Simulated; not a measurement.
Consider the substitution at a C–S bond: `C=C(O)SCF` + `SS` → `C=C(O)SS` + `FCS`.

Isolated molecules relaxed with PBE0-D4/def2-TZVP; ΔE leaves out vibrations. CBS: MP2 limit from def2 TZ/QZ plus the TZ coupled-cluster correction, frozen cores. This one scheme is used for every species. Functionals use def2-TZVPP. B3LYP here is the variant with VWN-RPA as its local correlation; programs differ in this. Each species was taken in one conformer, which may not be the lowest.

`C=C(O)SCF`:

```xyz
11

C     0.134   -2.074   -0.385
C    -0.066   -0.765   -0.498
O     0.493   -0.038   -1.491
S    -1.142    0.087    0.613
C    -0.136    1.517    0.985
F    -0.136    2.442   -0.050
H    -0.255   -2.615    0.464
H     0.692   -2.606   -1.145
H     0.088    0.835   -1.528
H     0.898    1.225    1.169
H    -0.571    1.992    1.866
```

`SS`:

```xyz
4

S    -0.294    0.078    1.083
S     0.873   -0.514   -0.489
H    -0.477    1.364    0.726
H    -0.102   -0.928   -1.320
```

`C=C(O)SS`:

Cartesian coordinates in Å:
```
C 1.247 -1.182 0.125
C 0.111 -0.506 -0.019
O -0.700 -0.637 -1.075
S -0.428 0.530 1.325
S -1.616 1.895 0.383
H 1.874 -1.020 0.990
H 1.542 -1.916 -0.613
H -1.355 0.081 -1.053
H -0.675 2.755 -0.062
```

`FCS`:

```xyz
6

F    -0.628   -1.392   -0.076
C    -0.472   -0.030    0.031
S     1.015    0.570   -0.760
H    -0.479    0.230    1.090
H    -1.307    0.455   -0.479
H     1.871    0.168    0.193
```

```tsv
level	ΔE (kcal/mol)	difference from CCSD(T)/CBS
PBE-D4	-2.5	-1.6
r2SCAN-D4	-1.8	-0.9
PBE0-D4	-1.9	-1.0
B3LYP-D4	-1.5	-0.6
ωB97X-V	-0.6	0.3
PBE	-2.4	-1.5
r2SCAN	-1.8	-0.9
PBE0	-1.8	-0.9
B3LYP	-1.3	-0.4
HF/def2-TZVPP	0.5	1.4
SCS-MP2/def2-TZVPP	-0.9	0.0
MP2/def2-QZVPP	-1.5	-0.6
SCS-MP2/def2-QZVPP	-0.9	0.0
HF/CBS(def2)	0.5	1.4
MP2/CBS(def2)	-1.6	-0.7
CCSD/CBS(def2)	-0.5	0.4
CCSD(T)/CBS	-0.9	0
```

Largest T1 diagnostic among the species: 0.013.

In def2-TZVPP, CCSD(T) changes the Hartree–Fock value by −1.4 kcal/mol (the triples alone add −0.4 kcal/mol) and MP2 changes it by −2.0 kcal/mol.

CCSD(T)/CBS has its own doubt, a few kJ/mol and more with outer-core shells, so smaller differences from it don't rank the levels.

Wall-clock times of runs on species here (4 to 11 atoms): PBE-D4/def2-TZVPP single point (4 runs), 0.65 to 3.7 s each on 2 to 4 threads; B3LYP-D4/def2-TZVPP single point (4 runs), 0.85 to 7.5 s each on 2 to 4 threads; wB97X-V/def2-TZVPP single point (4 runs), 1.8 to 12 s each on 2 to 4 threads; MP2/def2-QZVPP single point (3 runs), 7 to 31 s each on 2 to 4 threads; CCSD(T)/def2-QZVPP single point, 21 s on 2 threads; CCSD(T)/def2-TZVPP single point (4 runs), 2.1 s to 2.8 min each on 2 to 4 threads. They ran on various Arm Neoverse and Intel Xeon processors. The hosts were shared, so the times are rough. The program was a development build.
